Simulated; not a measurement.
Input file for the program: U-B3LYP/cc-pVTZ on CH4 (SMILES C), a point of a bond scan (R = 0.980 Å).

Input:
```yaml
crystal:
  periodic: [false, false, false]
  atoms:
    - {symbol: C, position_ang: [0.00000000, 0.00000000, 0.00000000]}
    - {symbol: H, position_ang: [-0.63902037, -0.24607232, -0.70145333]}
    - {symbol: H, position_ang: [0.12630460, 1.08176828, 0.01282702]}
    - {symbol: H, position_ang: [-0.37572555, -0.33314761, 0.96653142]}
    - {symbol: H, position_ang: [0.95944358, -0.47520698, -0.19996584]}
basis:
  gaussian:
    orbitals: cc-pVTZ
hamiltonian:
  xc: {name: B3LYP}
magnetization: {spin_polarized: true, initial_magnetization: 0}
```

The head of its log:

```
WARN dft: RAYON_NUM_THREADS=2 ignored (pool sized by the plan → 2); use --threads N
Functional definition: B3LYP
integrals: 0.01 GiB planned
404 factors; their error is unknown
mean field: 0.20 GiB planned
mean field evaluation 1: about -1097.0578 eV, gradient 3.7e1 eV
mean field evaluation 2: about -1095.2247 eV, gradient 3.8e1 eV
```

Problem. What total energy does the run end on?

Solution. -40.5294 hartree.
